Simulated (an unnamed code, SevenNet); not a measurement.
## Bulk modulus B0 of rock-salt SrSe at several levels of theory

No measured value is used here.

| level (code) | value (GPa) | cell (Å³/atom) |
|---|---|---|
| SevenNet-l3i5 | 41.3 | 31.27 |
| LDA (unnamed code) | 50.0 | 28.68 |
| PBE (unnamed code) | 41.2 | 31.18 |
| r²SCAN (unnamed code) | … | 30.86 |
| HSE06 (unnamed code) | 43.8 | 30.82 |
| PBE0 (unnamed code) | 44.0 | 30.80 |
| Hartree–Fock (unnamed code) | … | 33.90 |

Q: Some entries are withheld; supply them.

A: 
- r²SCAN (unnamed code), value (GPa): 44.8
- Hartree–Fock (unnamed code), value (GPa): 39.3

Hartree–Fock gives the largest cell of the table, in the same rock-salt phase: it leaves out electron correlation, which draws the ions together. Each level is taken at its own relaxed cell. Cutoffs and k meshes differ between the levels. The unnamed code's density-functional and Hartree–Fock values are scalar-relativistic unless marked +SOC, with PAW data made under PBE.

Machine-learned potentials (SevenNet-l3i5) are trained on DFT data: a solid inside that data is no test of them.
